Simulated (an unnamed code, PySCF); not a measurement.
Complex: HF (SMILES F) (first 2 atoms) with HF (SMILES F); geometry from B3LYP-D3(BJ)/def2-TZVP, rigid monomers moved along the line of their centres of mass till H2···F3 is 2.08 Å.
(charge 0, multiplicity 1):
| atom | x (Å) | y (Å) | z (Å) |
|---|---|---|---|
| F | -0.0844 | 0.7166 | -0.1492 |
| H | -0.0478 | 0.5509 | 0.7670 |
| F | 0.4032 | -0.1472 | 2.6690 |
| H | 1.0781 | -0.7840 | 2.6664 |

Counterpoise-corrected where a basis set is named; no monomer relaxation. Rows marked so take none.

Correlated levels freeze the cores. CBS(a, b) extrapolates the correlation energy as X⁻³ and adds the Hartree–Fock energy of set b. Rows in 3-21G, 6-31G* carry no dispersion term and start afresh at each structure (6-31G* with six Cartesian d functions). MP2/6-31G* freezes PySCF's default core.

The values were computed with the unnamed code (Gaussian basis) for Hartree–Fock, density functionals and correlated methods; PySCF for 3-21G rows, 6-31G* rows, the dispersion terms. Values without a source in brackets are computed.

```
level                                  interaction energy (kcal/mol)
-------------------------------------  -----------------------------
HF/3-21G (no counterpoise)                                     -8.65
BP86/6-31G* (no counterpoise)                                  -6.50
r2SCAN/def2-TZVPPD                                             -4.36
B3LYP/6-31G*                                                     ___
B3LYP/6-31G* (no counterpoise)                                   ___
PBE0/def2-TZVPPD                                               -4.12
PBE0-D3(BJ)/def2-TZVPPD                                        -4.29
MP2/6-31G* (no counterpoise)                                   -6.62
CCSD(T)/CBS(aug-cc-pVTZ, aug-cc-pVQZ)                          -4.17
```

Question: Some entries are withheld; supply them.

Answer: 
- B3LYP/6-31G*, interaction energy (kcal/mol): -4.75
- B3LYP/6-31G* (no counterpoise), interaction energy (kcal/mol): -7.08

The unnamed code is a program for electronic structure.
